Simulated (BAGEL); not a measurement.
**BH3 (borane) at HF/STO-3G (density fitting with qzvpp-jkfit)**

What is the vertical electron affinity of BH3 (borane) at HF/STO-3G (density fitting with qzvpp-jkfit)? 

The results are computed with BAGEL 1.2.2.

15 further runs of the same task are left out: 15 set aside as unsound or not needed.

## (1) The structure to begin with

BH3 has 4 atoms, charge 0, and is taken as a singlet. SMILES: `B`. Geometry: relaxed at PBE0-D4/def2-TZVP.

Bond lengths: B1–H2 1.193 Å, B1–H3 1.193 Å, B1–H4 1.193 Å. Angles: H2–B1–H3 120.0°, H2–B1–H4 120.0°, H3–B1–H4 120.0°.

## (2) A single-point energy at HF/STO-3G (density fitting with qzvpp-jkfit)

Contents of job.json:

```json
{ "bagel" : [

{
  "title" : "molecule",
  "basis" : "sto-3g",
  "df_basis" : "qzvpp-jkfit",
  "angstrom" : true,
  "geometry" : [
    { "atom" : "B", "xyz" : [       0.013900,      -0.015100,      -0.005100 ] },
    { "atom" : "H", "xyz" : [       0.982200,       0.381700,       0.568800 ] },
    { "atom" : "H", "xyz" : [      -0.276200,      -1.171800,       0.043000 ] },
    { "atom" : "H", "xyz" : [      -0.664400,       0.744900,      -0.626900 ] }
  ]
},

{ "title" : "hf" },

{ "title" : "print", "file" : "orbitals.molden", "orbitals" : true }

]}
```

Launch:

```bash
$ BAGEL_NUM_THREADS=1 BAGEL job.json > job.out
```

What it wrote:

```text
* using 1 threads per process

  ===============================================================
  ===============================================================

  *** Geometry ***

  { "atom" : "B", "xyz" : [      0.026267,     -0.028535,     -0.009638 ] },
  { "atom" : "H", "xyz" : [      1.856089,      0.721308,      1.074876 ] },
  { "atom" : "H", "xyz" : [     -0.521942,     -2.214381,      0.081258 ] },
  { "atom" : "H", "xyz" : [     -1.255534,      1.407657,     -1.184669 ] },

  Number of auxiliary basis functions:      129

  Since a DF basis is specified, we compute 2- and 3-index integrals:
    o Being stored without compression. Storage requirement is 0.000 GB

  Number of basis functions:        8
  Number of electrons      :        8

    * METHOD: MOLECULE                             0.01

  *** RHF ***

  === Nuclear Repulsion ===
     7.4188382348

      * DIIS with orbital gradients will be used.

  === RHF iteration (sto-3g) ===
      0        -26.04824171          0.02572760           0.00
      1        -26.06766850          0.00552241           0.00
      2        -26.06871514          0.00066680           0.00
      3        -26.06872981          0.00000574           0.00
      4        -26.06872982          0.00000006           0.00
      5        -26.06872982          0.00000000           0.00
    * SCF iteration converged.

    * Permanent dipole moment:
           (   -0.000046,     0.000035,     0.000076) a.u.

    * METHOD: HF                                   0.02

    * METHOD: PRINT                                0.00

  ===============================================================
```

Wall time 0.16 s (1 thread of Arm Neoverse V2, shared host).

## (3) The doublet anion

Contents of calc.json:

```json
{ "bagel": [

{
  "title": "molecule",
  "basis": "sto-3g",
  "df_basis": "qzvpp-jkfit",
  "angstrom": true,
  "geometry": [
    { "atom": "B", "xyz": [       0.013900,      -0.015100,      -0.005100 ] },
    { "atom": "H", "xyz": [       0.982200,       0.381700,       0.568800 ] },
    { "atom": "H", "xyz": [      -0.276200,      -1.171800,       0.043000 ] },
    { "atom": "H", "xyz": [      -0.664400,       0.744900,      -0.626900 ] }
  ]
},

{
  "title": "uhf",
  "charge": -1,
  "nopen": 1
},

{
  "title": "print",
  "file": "orbitals.molden",
  "orbitals": true
}

]}
```

Launch:

```bash
$ BAGEL_NUM_THREADS=1 BAGEL calc.json > calc.out
```

What it wrote:

```text
* using 1 threads per process

  ===============================================================
  ===============================================================

  *** Geometry ***

  { "atom" : "B", "xyz" : [      0.026267,     -0.028535,     -0.009638 ] },
  { "atom" : "H", "xyz" : [      1.856089,      0.721308,      1.074876 ] },
  { "atom" : "H", "xyz" : [     -0.521942,     -2.214381,      0.081258 ] },
  { "atom" : "H", "xyz" : [     -1.255534,      1.407657,     -1.184669 ] },

  Number of auxiliary basis functions:      129

  Since a DF basis is specified, we compute 2- and 3-index integrals:
    o Being stored without compression. Storage requirement is 0.000 GB

  Number of basis functions:        8
  Number of electrons      :        8

    * METHOD: MOLECULE                             0.01

  *** Open-shell HF ***

  === Nuclear Repulsion ===
     7.4188382348

      * DIIS with orbital gradients will be used.

  === UHF iteration (sto-3g) ===
      0        -25.83917598          0.05584030           0.00
      1        -25.86449459          0.00955722           0.00
      2        -25.86594837          0.00240196           0.00
      3        -25.86634577          0.00003968           0.00
      4        -25.86641995          0.00001219           0.00
      5        -25.86645729          0.00000340           0.00
      6        -25.86643540          0.00001027           0.00
      7        -25.86645849          0.00000134           0.00
      8        -25.86645860          0.00000003           0.00
      9        -25.86645860          0.00000001           0.00
     10        -25.86645860          0.00000000           0.00
    * SCF iteration converged.

    * S^2 (UHF) is 0.7640

    * Permanent dipole moment:
           (    0.000021,     0.000015,    -0.000003) a.u.

    * METHOD: UHF                                  0.02

    * METHOD: PRINT                                0.00

  ===============================================================
```

Run time: 0.16 s. Hardware: 1 thread of Arm Neoverse V2, shared host.

## (4) Outcome

Level: HF/STO-3G (density fitting with qzvpp-jkfit).

| quantity | value |
| --- | --- |
| singlet BH3: total energy | -26.06873 Eh |
| singlet BH3: dipole moment | 0.00 D |
| singlet BH3: HOMO energy | -12.56 eV |
| singlet BH3: LUMO energy | 6.52 eV |
| singlet BH3: HOMO–LUMO gap | 19.08 eV |
| doublet anion: total energy | -25.86646 Eh |
| doublet anion: ⟨S²⟩ | 0.764 |
| vertical electron affinity (to the doublet anion) | -5.504 eV |

The anion lies 5.50 eV (127 kcal/mol) above the neutral: the electron isn't bound at this level, and such a value depends on the basis. Without diffuse functions anions come out too high. Hartree–Fock misses the correlation that binds many anions. In a minimal basis such a difference can be off by several eV, whatever the method.
